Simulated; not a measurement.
The gradient vanishes at this geometry of [hydrogen peroxide]+.

```xyz
4

O     -0.5788    -0.0153     0.3047
O      0.5787     0.0153    -0.3046
H     -1.2519     0.0248    -0.4319
H      1.2519    -0.0248     0.4319
```
Charge +1, spin multiplicity 2.

Q: A frequency calculation with B3LYP (VWN5)/def2-TZVP, unrestricted follows. What does it show?

A: Minimum. Vibrational wavenumbers (cm⁻¹): 866, 1246, 1308, 1584, 3397, 3418. No other multiplicity that converged ends lower. At this point <S²> = 0.75.
